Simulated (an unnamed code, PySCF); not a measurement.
Reaction (SMILES): c1ccsc1 [thiophene] + 7 [H][H] (H2) → 4 C (CH4) + S (H2S)
Structures are relaxed separately at B3LYP-D3(BJ)/def2-TZVP in the unnamed code. Unstable Hartree-Fock reference: c1ccsc1.
Geometry of the first species:
SMILES: c1ccsc1
```xyz
9

S     -0.0075     0.0093     1.1889
C     -0.0031     1.2348    -0.0155
C      0.0032    -1.2349     0.0038
C      0.0061     0.7012    -1.2720
C      0.0098    -0.7210    -1.2609
H     -0.0076     2.2744     0.2670
H      0.0041    -2.2700     0.3026
H      0.0102     1.2987    -2.1721
H      0.0169    -1.3325    -2.1515
```
Charge 0, spin multiplicity 1.

Quantity: energy of full hydrogenation (enthalpy at 298 K, with B3LYP-D3(BJ) rigid-rotor harmonic-oscillator terms from PySCF), in kcal/mol. Correlated levels leave the core frozen unless marked. No spin-orbit coupling. No relativistic terms. CBS(X,Y): correlation extrapolated as X^-3; Hartree-Fock from the larger set. [CCSD(T)-MP2]/basis is that difference in the basis named.

From measured enthalpies of formation at 298 K: -103.7 kcal/mol (c1ccsc1 27.5, G2/97 table; [H][H] (H2) 0.0, ATcT 1.112; C (CH4) -17.8, ATcT 1.112; S (H2S) -4.9, G2/97 table). It holds spin-orbit effects, which the calculations lack, and core correlation, which the frozen-core levels lack. This is an older compilation, not checked against later work.

```
level                                                                 program  energy of full hydrogenation (kcal/mol)  error against measurement
-------------------------------------------------------------  --------------  ---------------------------------------  -------------------------
PBE-D4/def2-TZVPD                                             unnamed + dftd4                                    -98.4                        5.3
r2SCAN-D4/def2-TZVPD                                          unnamed + dftd4                                   -102.5                        1.2
PBE0/6-31G*                                                           unnamed                                   -119.7                      -16.0
PBE0-D3(BJ)/def2-TZVPD                                        unnamed + dftd3                                   -110.3                       -6.6
PBE0/def2-QZVPP                                                       unnamed                                   -113.9                      -10.2
TPSSh-D4/def2-TZVPD                                             PySCF + dftd4                                    -96.3                        7.4
wB97X/def2-TZVPD                                                      unnamed                                   -119.0                      -15.3
RPA@PBE/cc-pV(T+d)Z                                                   unnamed                                   -103.4                        0.3
CCSD(T)/6-31G                                                         unnamed                                    -92.9                       10.8
RI-MP2/CBS(cc-pV(T+d)Z,cc-pV(Q+d)Z)+[CCSD(T)-MP2]/cc-pV(T+d)Z         unnamed                                   -104.7                       -1.0
```
